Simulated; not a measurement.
Job for the program: R-RI-MP2/aug-cc-pVQZ on H2O (SMILES O) with ghost functions. Files ending in .json are basis or fitting sets from the Basis Set Exchange.

Input:
```yaml
crystal:
  periodic: [false, false, false]
  atoms:
    - {symbol: O, position_ang: [-0.04880423, 0.63243907, -0.59994090]}
    - {symbol: H, position_ang: [-0.91007277, 0.30571641, -0.87872982]}
    - {symbol: H, position_ang: [-0.00101452, 0.43945104, 0.34582986]}
basis:
  gaussian:
    orbitals: aug-cc-pVQZ
    fitting: {mean_field: def2-universal-JKFIT, correlation: aug-cc-pVQZ-RIFIT.json}
    ghost_atoms:
      - {symbol: As, position_ang: [0.23175042, -0.45490899, 2.87883377]}
      - {symbol: H, position_ang: [-0.19797877, 0.23498299, 4.16490046]}
      - {symbol: H, position_ang: [1.64603571, -0.69837804, 3.38215973]}
      - {symbol: H, position_ang: [-0.25863108, -1.81676989, 3.34834062]}
magnetization: {spin_polarized: false}
correlation: {method: mp2, electrons: outside_noble_gas}
scf: {lower_state_search: off}
```

Output:

```
WARN dft: RAYON_NUM_THREADS=1 ignored (pool sized by the plan → 1); use --threads N
Functional definition: HF
these checks for a lower state are left out or cut short: stability, starts, cluster_reference, orbital_swaps, neighbouring_geometries, increment
integrals: 0.50 GiB planned
433 factors; integrals over basis functions are off by at most 5.9e0 eV
mean field: 0.83 GiB planned
mean field evaluation 1: about -2067.9588 eV, gradient 3.4e1 eV
mean field evaluation 2: about -2069.1049 eV, gradient 2.3e1 eV
mean field evaluation 4: about -2069.8448 eV, gradient 3.4e-1 eV
mean field -2069.84539222 eV, -76.0654151724 hartree, gradient 1.2e-6 eV, S^2 0.000000; 0 other end points of the search recorded, 0 dependent functions left out
1 core orbitals not correlated
830 factors; their error is unknown
reference -2069.84539222 eV, -76.0654151724 hartree; 4, 4 occupied and 398, 398 virtual orbitals, 830 factors
second order -7.79405393 eV of doubles, -0.00000000 eV of singles
Total energy: -2077.63944615 eV, -76.3518413712 hartree
Checks for a lower state left out: stability, starts, cluster_reference, orbital_swaps, neighbouring_geometries, increment
```

Self-consistency was reached.

Cost: very roughly 5 core-seconds.
